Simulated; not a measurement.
# Na+ + HNa (Na₂H+): an exchange reaction of three atoms

The runs use an electronic-structure code; RKS r2SCAN-D4/aug-cc-pVTZ.

### Step 1. The part NaH alone

input.yaml

```yaml
crystal:
  periodic: [false, false, false]
  atoms:
    - { symbol: H, position_ang: [0.0, 0.0, 0.0] }
    - { symbol: Na, position_ang: [1.97, 0.0, 0.0] }
basis:
  gaussian: { orbitals: aug-cc-pVTZ }
hamiltonian:
  xc: r2scan
  dispersion: d4
output:
  forces: true
relax:
  f_tol: 0.003
  max_steps: 120
```

The run is started by

```console
> dft run input.yaml --threads 1 --pin off --max-ram 2560MiB --backend cpu --events-out ev --progress --plain --runs-dir out
```

What time and memory should one allow on 1 thread of Arm Neoverse V1, shared host?

About 8.3 s, with a peak of 0.11 GiB.
